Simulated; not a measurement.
Input (RPA@PBE/cc-pVTZ):

Input:
```yaml
crystal:
  periodic: [false, false, false]
  atoms:
    - {symbol: O, position_ang: [1.18305207, 0.34569777, 0.00221414]}
    - {symbol: C, position_ang: [-0.01560079, 0.64877161, -0.00691488]}
    - {symbol: C, position_ang: [-0.95954357, -0.64362375, 0.00203245]}
    - {symbol: H, position_ang: [-0.38234312, -1.58832861, 0.01484689]}
    - {symbol: H, position_ang: [-1.61996547, -0.59478565, 0.87932223]}
    - {symbol: H, position_ang: [-1.61124183, -0.61335505, -0.88258769]}
basis:
  gaussian:
    orbitals: cc-pVTZ
hamiltonian:
  xc: pbe
total_charge: -1
magnetization: {spin_polarized: false}
correlation: {method: rpa, electrons: outside_noble_gas}
```

Output:

```
Functional definition: PBE
integrals: 0.10 GiB planned
766 factors; integrals over basis functions are off by at most 1.1e-3 eV
mean field: 0.44 GiB planned
mean field evaluation 1: about -4161.4305 eV, gradient 3.6e1 eV
mean field evaluation 2: about -4161.4264 eV, gradient 3.6e1 eV
mean field evaluation 4: about -4164.1523 eV, gradient 1.8e1 eV
mean field evaluation 8: about -4164.6941 eV, gradient 1.2e-1 eV
mean field evaluation 16: about -4164.6937 eV, gradient 3.1e-5 eV
mean field -4164.69369915 eV, -153.0496705131 hartree, gradient 5.2e-6 eV, S^2 0.000000; 0 other end points of the search recorded, 0 dependent functions left out
3 core orbitals not correlated
reference -4143.56274478 eV, -152.2731222629 hartree; 9, 9 occupied and 120, 120 virtual orbitals, 766 factors
Total energy: -4168.67145854 eV, -153.1958504743 hartree
```

It need not be the lowest isomer of its formula. Whether it binds its extra electron was not tested at this geometry.
